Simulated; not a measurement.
Input (CCSD(T)/def2-SVPD):

Input:
```yaml
crystal:
  periodic: [false, false, false]
  atoms:
    - {symbol: Cs, position_ang: [0.00000000, 0.00000000, 0.00000000]}
basis:
  gaussian:
    orbitals: def2-SVPD
total_charge: 1
magnetization: {spin_polarized: false}
correlation: {method: ccsd_t, electrons: outside_noble_gas}
scf: {lower_state_search: full}
```

End of the output:

```
integrals: 0.00 GiB planned
145 factors; integrals over basis functions are off by at most 3.4e-5 eV
mean field: 0.04 GiB planned
mean field evaluation 1: about -536.7952 eV, gradient 1.5e-1 eV
mean field evaluation 2: about -536.7953 eV, gradient 1.5e-1 eV
mean field evaluation 4: about -536.7954 eV, gradient 1.5e-4 eV
mean field evaluation 8: about -536.7953 eV, gradient 1.5e-1 eV
mean field evaluation 16: about -536.7954 eV, gradient 1.0e-4 eV
mean field evaluation 32: about -536.7954 eV, gradient 2.6e-5 eV
mean field -536.79536157 eV, -19.7268656847 hartree, gradient 4.8e-7 eV, S^2 0.000000; 3 other end points of the search recorded, 0 dependent functions left out
4 core orbitals not correlated
reference -536.79536157 eV, -19.7268656847 hartree; 0, 0 occupied and 23, 23 virtual orbitals, 145 factors
Total energy: -536.79536157 eV, -19.7268656847 hartree
```
